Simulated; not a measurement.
`C/C=C/C(F)F`. Total charge 0; spin multiplicity 1.

```xyz
12

C     0.3730   -0.6628    1.8070
C     0.2512    0.1789    0.5874
C    -0.3018   -0.2145   -0.5505
C    -0.4155    0.6422   -1.7612
F     0.1542    0.0132   -2.8305
F     0.2239    1.8277   -1.6047
H    -0.1324   -0.1919    2.6558
H     1.4230   -0.7756    2.0936
H    -0.0525   -1.6566    1.6591
H     0.6509    1.1881    0.6442
H    -0.7207   -1.2110   -0.6614
H    -1.4533    0.8622   -2.0388
```

List the harmonic frequencies (cm⁻¹, unscaled) at PBE0-D4/def2-TZVP. (An estimate is asked.)

Computed: 90, 175, 198, 210, 370, 442, 547, 690, 825, 922, 1002, 1010, 1072, 1083, 1146, 1188, 1306, 1332, 1378, 1401, 1411, 1469, 1480, 1768, 3043, 3055, 3099, 3134, 3174, 3180.

Is this a minimum?

Yes, all 30 modes are real.

Give the ideal-gas thermochemistry at 298.15 K and 1 bar (rigid rotor, harmonic oscillator; point group C1, symmetry number 1).

Zero-point energy 246.4 kJ/mol; H(298) − E = 266.1 kJ/mol; entropy 336.0 J/(mol·K), of which translation 165.3, rotation 112.8, vibration 58.0; G(298) − E = 165.9 kJ/mol. Modes under 100 cm⁻¹ are hindered rotations or soft bends, so the harmonic entropy is rough.

And at 400, 500, 600, 800 and 1000 K?


| T (K) | H − E (kJ/mol) | S (J/mol/K) | G − E (kJ/mol) |
| --- | --- | --- | --- |
| 400 | 277.6 | 369.0 | 130.0 |
| 500 | 291.2 | 399.3 | 91.6 |
| 600 | 306.8 | 427.7 | 50.2 |
| 800 | 342.7 | 479.1 | -40.6 |
| 1000 | 383.2 | 524.2 | -141.0 |

Rotational constants (cm⁻¹)?

0.271, 0.06314, 0.05453.

Wall-clock times of runs on this molecule (12 atoms): PBE0-D4/def2-TZVP relaxation, 30 s; PBE0-D4/def2-TZVP vibrational analysis, 2.9 min. They ran on 4 threads of Arm Neoverse V1. The hosts were shared, so the times are rough. The program was a development build.
